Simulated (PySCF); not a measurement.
# AlH3S (SMILES [AlH2][SH]) at 5 levels

Wanted: a comparison of 5 runs (PBE/STO-6G, SVWN5/STO-6G, r2SCAN/STO-6G, BCCD(T)/STO-6G, NEVPT2(2,2)/STO-6G) of AlH3S. 

The results are computed with PySCF 2.14.0.

13 further runs of the same task are left out: 1 that didn't finish, 12 set aside as unsound or not needed.

## Step 1: The structure to begin with

The species is AlH3S (5 atoms), meant as a singlet with charge 0. As SMILES, `[AlH2][SH]`. The coordinates come from a PBE0-D4/def2-TZVP relaxation.

Bond lengths: Al1–S2 2.181 Å, Al1–H3 1.579 Å, Al1–H4 1.581 Å, S2–H5 1.344 Å. Angles: Al1–S2–H5 93.7°, S2–Al1–H3 116.5°, S2–Al1–H4 118.9°, H3–Al1–H4 124.6°.

## Step 2: The energy at PBE/STO-6G (run 1)

The input, input.py:

```python
from pyscf import gto, dft

mol = gto.M(
    atom='''
Al      -0.616100      -0.064200      -0.181700
S        1.129100      -0.343100       1.096600
H       -1.981700      -0.650100       0.351100
H       -0.441100       0.696000      -1.556400
H        1.959700       0.287800       0.249000
''',
    max_memory=1860,
    basis='sto-6g',
    charge=0,
    verbose=3,
)

myscf = dft.RKS(mol)
myscf.xc = 'pbe'
myscf.conv_tol = 1e-10
myscf.grids.level = 5
myscf.kernel()
if not myscf.converged:
    myscf = myscf.newton().run(myscf.mo_coeff, myscf.mo_occ)

etot = myscf.e_tot
print('Final energy', etot)
```

Launch:

```bash
$ OMP_NUM_THREADS=1 python input.py
```

Log:

```text
converged SCF energy = -639.751008844809
Final energy -639.7510088448095
```

Run time: 6.9 s. Hardware: 1 thread of AMD EPYC 7R43 (Zen 3), shared host; peak memory 0.2 GiB.

## Step 3: A single-point energy at SVWN5/STO-6G (run 2)

The input, input.py:

```python
# [AlH2][SH]
from pyscf import gto, dft

mol = gto.M(
    atom='''
Al    -1.164260    -0.121320    -0.343363
S      2.133690    -0.648365     2.072274
H     -3.744870    -1.228511     0.663483
H     -0.833558     1.315249    -2.941170
H      3.703296     0.543863     0.470542
''',
    unit='bohr',
    basis='sto-6g',
    spin=0,
    verbose=4,
    max_memory=1860,
)

mf = dft.RKS(mol)
mf.xc = 'svwn'
mf.conv_tol = 1e-10
mf.grids.level = 5
mf.kernel()
if not mf.converged:
    mf = mf.newton().run(mf.mo_coeff, mf.mo_occ)

etot = mf.e_tot
print('Final energy', etot)
```

Launch:

```bash
$ OMP_NUM_THREADS=1 python input.py
```

Log:

```text
PySCF version 2.14.0

[... 75 lines left out ...]
converged SCF energy = -637.539625217312
Final energy -637.5396252173123
```

Run time: 5.7 s. Hardware: 1 thread of AMD EPYC 7R43 (Zen 3), shared host; peak memory 0.13 GiB.

Run 3 isn't shown in full; the table further down has it.

## Step 4: A single-point energy at BCCD(T)/STO-6G (run 4)

The input, calc.py:

```python
# [AlH2][SH]
from pyscf import gto, cc
from pyscf.cc.bccd import bccd_kernel_

system = gto.M(
    atom='''
Al    -1.164260    -0.121320    -0.343363
S      2.133690    -0.648365     2.072274
H     -3.744870    -1.228511     0.663483
H     -0.833558     1.315249    -2.941170
H      3.703296     0.543863     0.470542
''',
    basis='sto-6g',
    max_memory=1860,
    charge=0,
    unit='bohr',
    verbose=4,
)

hf = system.RHF()
hf.conv_tol = 1e-10
hf.kernel()
if not hf.converged:
    hf = hf.newton().run(hf.mo_coeff, hf.mo_occ)

mycc = cc.CCSD(hf, frozen=10).run()
mycc = bccd_kernel_(mycc, diis=True)
e_t = mycc.ccsd_t()
energy = mycc.e_tot + e_t
print(f'total energy: {energy:.8f} hartree')
```

Launch:

```bash
$ OMP_NUM_THREADS=1 python calc.py
```

Log:

```text
PySCF version 2.14.0

[... 55 lines left out ...]
converged SCF energy = -638.910380424016
[... 12 lines left out ...]
Init t2, MP2 energy = -638.965097248999  E_corr(MP2) -0.0547168249832299
[... 10 lines left out ...]
CCSD converged
[... 25 lines left out ...]
CCSD converged
[... 23 lines left out ...]
CCSD converged
[... 20 lines left out ...]
CCSD converged
[... 3 lines left out ...]
******** <class 'pyscf.cc.ccsd.CCSD'> ********
CC2 = 0
CCSD nocc = 6, nmo = 11
frozen orbitals 10
max_cycle = 50
direct = 0
conv_tol = 1e-07
conv_tol_normt = 1e-05
diis_space = 6
diis_start_cycle = 0
diis_start_energy_diff = 1e+09
Init E_corr(CCSD) = -0.0794812192120589
cycle = 1  E_corr(CCSD) = -0.07948128884049  dE = -6.96284311e-08  norm(t1,t2) = 1.19259e-05
cycle = 2  E_corr(CCSD) = -0.0794813421815496  dE = -5.33410595e-08  norm(t1,t2) = 2.34493e-06
CCSD converged
E(CCSD) = -638.9879332920013  E_corr = -0.07948134218154956
BCC iter:    3  E:    -638.987933292001  dE:   -9.032e-08  |t1|:    5.892e-07
CCSD(T) correction = -0.00150738495569503
total energy: -638.98944068 hartree
```

Wall time 2.6 s (1 thread of AMD EPYC 7R43 (Zen 3), shared host); peak memory 0.1 GiB.

## Step 5: A single-point energy at NEVPT2(2,2)/STO-6G (run 5)

The input, input.py:

```python
# [AlH2][SH]
import numpy
from pyscf import gto, scf, mp, mcscf, mrpt

system = gto.M(
    atom=[
    ('Al', (-0.616100, -0.064200, -0.181700)),
    ('S', (1.129100, -0.343100, 1.096600)),
    ('H', (-1.981700, -0.650100, 0.351100)),
    ('H', (-0.441100, 0.696000, -1.556400)),
    ('H', (1.959700, 0.287800, 0.249000)),
],
    spin=0,
    max_memory=1860,
    verbose=4,
    basis='sto-6g',
    charge=0,
)

hf = system.RHF()
hf.conv_tol = 1e-10
hf.kernel()
if not hf.converged:
    hf = hf.newton().run(hf.mo_coeff, hf.mo_occ)

pt = mp.MP2(scf.addons.convert_to_uhf(hf)).run()
noons, natorbs = mcscf.addons.make_natural_orbitals(pt)
print('natural occupations', numpy.round(noons[:40], 4))
cas = mcscf.CASSCF(hf, 2, 2)
cas.fix_spin_(ss=0.0)
cas.natorb = True
cas.kernel(natorbs)
e_pt2 = mrpt.NEVPT(cas).kernel()
etot = cas.e_tot + e_pt2
print(f'total energy: {etot:.8f} hartree')
```

Launch:

```bash
$ OMP_NUM_THREADS=1 python input.py
```

Log:

```text
PySCF version 2.14.0

[... 55 lines left out ...]
converged SCF energy = -638.910380433462
[... 64 lines left out ...]
1-step CASSCF converged in   8 macro (116 JK  26 micro) steps
[... 11 lines left out ...]
CASSCF energy = -638.929702411917
[... 23 lines left out ...]
Nevpt2 Energy = -0.050137412035941
total energy: -638.97983982 hartree
```

It took 2.7 s on 1 thread of AMD EPYC 7R43 (Zen 3), shared host; peak memory 0.12 GiB.

## Step 6: All runs side by side

```
run               level  integration grid  frozen core orbitals  energy (Eh)  dipole moment (D) of the reference  HOMO energy (eV)  LUMO energy (eV)  wall time
  1          PBE/STO-6G                 5                     –  -639.751009                                0.92             -2.29              3.20      6.9 s
  2        SVWN5/STO-6G                 5                     –  -637.539625                                1.02             -2.25              3.08      5.7 s
  3       r2SCAN/STO-6G                 5                     –  -640.053952                                1.01             -2.52              3.55      9.6 s
  4      BCCD(T)/STO-6G                 –                    10  -638.989441                                   –                 –                 –      2.6 s
  5  NEVPT2(2,2)/STO-6G                 –                     –  -638.979840                                1.50             -6.72              8.61      2.7 s
```

## Step 7: Outcome

| quantity | value |
| --- | --- |
| run 5: total energy | -638.97984 Eh |
| run 5: dipole moment (Hartree–Fock density) | 1.50 D |
| run 5: HOMO energy (Hartree–Fock orbitals) | -6.72 eV |
| run 5: LUMO energy (Hartree–Fock orbitals) | 8.61 eV |
| run 5: HOMO–LUMO gap (Hartree–Fock orbitals) | 15.33 eV |

What this shows: Over runs 1, 2, 3 the dipole moment (its size) runs from 0.92 D (PBE/STO-6G) to 1.02 D (SVWN5/STO-6G). Over runs 1, 2, 3 the HOMO–LUMO gap runs from 5.34 eV (SVWN5/STO-6G) to 6.08 eV (r2SCAN/STO-6G). Totals of different functionals can't be ranked against each other. In runs 1, 2, 3, 4, 5 the basis is minimal, so the values are rough. All runs together took 28 s, the longest 9.6 s.
